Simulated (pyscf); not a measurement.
**Concerted two-bond exchange: HO–Si(OH)(OH)–CH(F)–F → cyclic CH₃FO₃Si (SMILES O[Si]1(O)OC1F) + HF**

Gas phase, singlet surface, charge 0. Bonds broken: C2–F3, O7–H11. Bonds formed: C2–O7, F3–H11. Single points on ωB97X-D3(BJ)/def2-SVP structures (PySCF, gas phase).

Transition state (Å):

```xyz
11

F     -2.0803    -0.9078     1.2860
C     -1.2238     0.0311     1.1401
F      0.6062    -1.5531     1.1169
Si    -0.9533     0.8956    -0.5495
O     -2.3335     0.8982    -1.4550
O     -0.6078     2.4652    -0.2062
O      0.1698    -0.1733    -0.8163
H     -0.5674     0.1126     2.0198
H     -2.4559     0.1313    -2.0256
H     -1.1060     3.1345    -0.6868
H      0.6053    -1.0931     0.2462
```

One imaginary mode, 244i cm⁻¹; descent along it reached the two sides named, in the forms told below.

```csv
bond,change,reactant side (Å),saddle,product side
C2–F3,breaks,1.379,2.421,3.0
O7–H11,breaks,0.965,1.471,1.714
C2–O7,forms,2.8,2.411,1.478
F3–H11,forms,2.474,0.985,0.939
```

Electronic energies relative to the reactant's lowest minimum found (eV):

```
level                   barrier  reaction energy  reverse barrier
----------------------  -------  ---------------  ---------------
ωB97X-D3(BJ)/def2-TZVP     2.75            +2.01             0.74
PBE/def2-TZVP              2.29            +1.77             0.52
r²SCAN/def2-TZVP           2.45            +1.94             0.50
B3LYP-D3(BJ)/def2-TZVP     2.47            +1.98             0.49
PBE0-D3(BJ)/def2-TZVP      2.66            +1.94             0.73
M06-2X/def2-TZVP           2.79            +1.99             0.80
ωB97M-D3(BJ)/def2-TZVP     2.66            +1.97             0.70
HF/def2-TZVP               3.01            +2.14             0.87
```

With ωB97M-D3(BJ)/def2-TZVP energies and thermal terms (ideal gas, 1 atm, RRHO with modes under 100 cm⁻¹ raised to 100, one conformer, R ln 2 for chiral ones without a mode under 150 cm⁻¹), in eV:

| T (K) | ΔH‡ | ΔG‡ | ΔH | ΔG |
|---|---|---|---|---|
| 298 | 2.57 | 2.58 | +1.88 | +1.47 |
| 600 | 2.55 | 2.60 | +1.87 | +1.05 |
| 900 | 2.53 | 2.63 | +1.84 | +0.65 |
| 1200 | 2.50 | 2.67 | +1.81 | +0.26 |

On the product side the descent ends in a bound adduct, 0.36 eV under the separated species and 1.09 eV under the saddle at ωB97X-D3(BJ)/def2-TZVP. One saddle was located; it need not be the lowest between these sides.
